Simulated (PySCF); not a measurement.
**One shape, several levels: [C2H3O2]− (SMILES CC(=O)[O-])**

Aim: a comparison of 6 runs (HF/STO-3G, HF/3-21G, B2PLYP/aug-cc-pVDZ, wB97M-V/aug-cc-pVDZ, wB97X/aug-cc-pVDZ, SCS-MP2/aug-cc-pVDZ) of [C2H3O2]−. 

The calculation is run with PySCF 2.14.0.

3 further runs of the same task are left out: 3 set aside as unsound or not needed. Runs told in other sessions of the task aren't counted.

### Step 1. The molecule

[C2H3O2]− has 7 atoms, charge -1, and is taken as a singlet. As SMILES, `CC(=O)[O-]`. The coordinates come from a GFN2-xTB relaxation.

Bond lengths: C1–C2 1.586 Å, C2–O3 1.239 Å, C2–O4 1.239 Å, C1–H5 1.089 Å, C1–H6 1.089 Å, C1–H7 1.090 Å. Angles: C1–C2–O3 115.5°, C1–C2–O4 115.6°, O3–C2–O4 128.9°, C2–C1–H5 110.3°, C2–C1–H6 110.1°, C2–C1–H7 108.5°, H5–C1–H6 110.2°, H5–C1–H7 108.9°, H6–C1–H7 108.7°.

### Step 2. A single-point energy at HF/STO-3G (run 1)

job.py reads:

```python
from pyscf import gto, scf

mol = gto.Mole()
mol.atom = '''
C     -0.347900     0.555510    -0.163180
C      0.483280    -0.741860     0.212880
O      0.863820    -0.808430     1.390470
O      0.653340    -1.554680    -0.707110
H     -0.274920     0.754610    -1.231440
H      0.016010     1.410800     0.404260
H     -1.393620     0.384050     0.094120
'''
mol.charge = -1
mol.basis = 'sto-3g'
mol.spin = 0
mol.verbose = 4
mol.max_memory = 1860
mol.build()

hf = scf.RHF(mol)
hf.conv_tol = 1e-10
hf.kernel()
if not hf.converged:
    hf = hf.newton().run(hf.mo_coeff, hf.mo_occ)

energy = hf.e_tot
print('E = %.10f Eh' % energy)
```

Started as:

```sh
$ OMP_NUM_THREADS=1 python job.py
```

The log of the run:

```text
PySCF version 2.14.0

[... 61 lines left out ...]
converged SCF energy = -224.044341650101
E = -224.0443416501 Eh
```

It took 0.64 s on 1 thread of Arm Neoverse V1, shared host; peak memory 0.099 GiB.

### Step 3. A single-point energy at HF/3-21G (run 2)

run.py reads:

```python
from pyscf import gto, scf

mol = gto.M(
    atom='''
C       -0.347900       0.555510      -0.163180
C        0.483280      -0.741860       0.212880
O        0.863820      -0.808430       1.390470
O        0.653340      -1.554680      -0.707110
H       -0.274920       0.754610      -1.231440
H        0.016010       1.410800       0.404260
H       -1.393620       0.384050       0.094120
''',
    basis='3-21g',
    max_memory=1860,
    spin=0,
    verbose=3,
    charge=-1,
)

mf = scf.RHF(mol)
mf.conv_tol = 1e-10
mf.kernel()
if not mf.converged:
    mf = mf.newton().run(mf.mo_coeff, mf.mo_occ)

e_tot = mf.e_tot
print('E = %.10f Eh' % e_tot)
```

Started as:

```sh
$ OMP_NUM_THREADS=1 python run.py
```

The log of the run:

```text
converged SCF energy = -225.932540851856
E = -225.9325408519 Eh
```

It took 0.68 s on 1 thread of Arm Neoverse V1, shared host; peak memory 0.1 GiB.

### Step 4. A single-point energy at B2PLYP/aug-cc-pVDZ (run 3)

job.py reads:

```python
from pyscf import gto, dft, mp

mol = gto.M(
    atom='''
C   -0.347900   0.555510  -0.163180
C    0.483280  -0.741860   0.212880
O    0.863820  -0.808430   1.390470
O    0.653340  -1.554680  -0.707110
H   -0.274920   0.754610  -1.231440
H    0.016010   1.410800   0.404260
H   -1.393620   0.384050   0.094120
''',
    basis='aug-cc-pvdz',
    charge=-1,
    verbose=4,
    spin=0,
    max_memory=1860,
)

calc0 = dft.RKS(mol)
calc0.xc = '0.53*HF + 0.47*B88, 0.73*LYP'
calc0.grids.level = 5
calc0.conv_tol = 1e-10
calc0.kernel()
if not calc0.converged:
    calc0 = calc0.newton().run(calc0.mo_coeff, calc0.mo_occ)

pt = mp.MP2(calc0, frozen=4).run()
energy = calc0.e_tot + 0.27 * pt.e_corr
print('PT2 part  %.8f' % (0.27 * pt.e_corr))
print('Final energy', energy)
```

Started as:

```sh
$ OMP_NUM_THREADS=1 python job.py
```

The log of the run:

```text
PySCF version 2.14.0

[... 79 lines left out ...]
converged SCF energy = -228.127130409476
[... 1 line left out ...]
******** <class 'pyscf.mp.mp2.RMP2'> ********
nocc = 12, nmo = 115
frozen orbitals 4
E(RMP2) = -228.975757805953  E_corr = -0.848627396476618
E(SCS-RMP2) = -228.947547074112  E_corr = -0.820416664635645
E_corr(same-spin) = -0.228387935926497
E_corr(oppo-spin) = -0.620239460550121
PT2 part  -0.22912940
Final energy -228.35625980652512
```

Wall time 26 s (1 thread of Arm Neoverse V1, shared host); peak memory 0.64 GiB.

Runs 4 to 5 aren't shown in full; the table further down has their settings and results.

### Step 5. The energy at SCS-MP2/aug-cc-pVDZ (run 6)

geometry.xyz reads:

```xyz
7

C     -0.347900     0.555510    -0.163180
C      0.483280    -0.741860     0.212880
O      0.863820    -0.808430     1.390470
O      0.653340    -1.554680    -0.707110
H     -0.274920     0.754610    -1.231440
H      0.016010     1.410800     0.404260
H     -1.393620     0.384050     0.094120
```

calc.py reads:

```python
# CC(=O)[O-]
from pyscf import gto, mp

mol = gto.M(
    atom='geometry.xyz',
    charge=-1,
    max_memory=1860,
    spin=0,
    basis='aug-cc-pvdz',
    verbose=3,
)

mf = mol.RHF()
mf.conv_tol = 1e-10
mf.kernel()
if not mf.converged:
    mf = mf.newton().run(mf.mo_coeff, mf.mo_occ)

pt = mp.MP2(mf, frozen=4).run()
etot = mf.e_tot + 1.2 * pt.e_corr_os + pt.e_corr_ss / 3
print(f'total energy: {etot:.8f} hartree')
```

Started as:

```sh
$ OMP_NUM_THREADS=1 python calc.py
```

The log of the run:

```text
converged SCF energy = -227.275032303734
E(RMP2) = -227.961611783625  E_corr = -0.686579479890368
E(SCS-RMP2) = -227.94050496392  E_corr = -0.665472660185428
total energy: -227.94050496 hartree
```

Run time: 4.5 s. Hardware: 1 thread of Arm Neoverse V1, shared host; peak memory 0.39 GiB.

### Step 6. All runs side by side

| run | level | frozen core orbitals | integration grid | energy (Eh) | HOMO energy (eV) | LUMO energy (eV) | HOMO–LUMO gap (eV) | wall time |
| --- | --- | --- | --- | --- | --- | --- | --- | --- |
| 1 | HF/STO-3G | – | – | -224.044342 | 2.06 | 18.39 | 16.33 | 0.64 s |
| 2 | HF/3-21G | – | – | -225.932541 | -3.46 | 12.56 | 16.02 | 0.68 s |
| 3 | B2PLYP/aug-cc-pVDZ | 4 | 5 | -228.356260 | -2.72 | 3.48 | 6.20 | 26 s |
| 4 | wB97M-V/aug-cc-pVDZ | – | 5 | -228.481440 | -3.69 | 3.49 | 7.19 | 2 min |
| 5 | wB97X/aug-cc-pVDZ | – | 5 | -228.499492 | -3.70 | 4.28 | 7.98 | 44 s |
| 6 | SCS-MP2/aug-cc-pVDZ | 4 | – | -227.940505 | -5.08 | 3.98 | 9.06 | 4.5 s |

### Step 7. What came out

```
                                                    quantity          value
                                         run 6: total energy  -227.94050 Eh
                  run 6: HOMO energy (Hartree–Fock orbitals)       -5.08 eV
                  run 6: LUMO energy (Hartree–Fock orbitals)        3.98 eV
run 6: HOMO–LUMO gap (to an unbound level, set by the basis)        9.06 eV
          run 6: correlation energy (4 core orbitals frozen)     -665.5 mEh
```

What this shows: Over runs 1, 2, 3, 4, 5 the HOMO–LUMO gap runs from 6.20 eV (B2PLYP/aug-cc-pVDZ) to 16.33 eV (HF/STO-3G). The two ends differ in method and basis. The empty levels of an anion lie above zero and hang on the basis. A double hybrid's value is that of its SCF part. Totals of different functionals can't be ranked against each other. In run 1 the basis is minimal, so the values are rough. All runs together took 3.3 min, the longest 2 min.
